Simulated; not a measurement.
Input:

Input:
```yaml
crystal:
  periodic: [false, false, false]
  atoms:
    - {symbol: O, position_ang: [0.48055385, 1.23179566, 0.07123776]}
    - {symbol: C, position_ang: [0.08562762, 0.07027235, -0.02389028]}
    - {symbol: N, position_ang: [1.00626554, -0.92842649, 0.11309204]}
    - {symbol: C, position_ang: [-1.36042777, -0.31419675, -0.10205132]}
    - {symbol: H, position_ang: [-1.96283413, 0.55313497, -0.36202520]}
    - {symbol: H, position_ang: [-1.50169577, -1.10859351, -0.83655991]}
    - {symbol: H, position_ang: [-1.68137161, -0.70252237, 0.86657569]}
    - {symbol: H, position_ang: [1.90641279, -0.63385265, -0.27388722]}
basis:
  gaussian:
    orbitals: cc-pVTZ
hamiltonian:
  xc: pbe
magnetization: {spin_polarized: true, initial_magnetization: 1}
correlation: {method: rpa, electrons: outside_noble_gas}
```

**Question.** Predict the final energy.

**Answer.** -208.55160 Eh (RPA@PBE/cc-pVTZ). The basis has 176 functions.
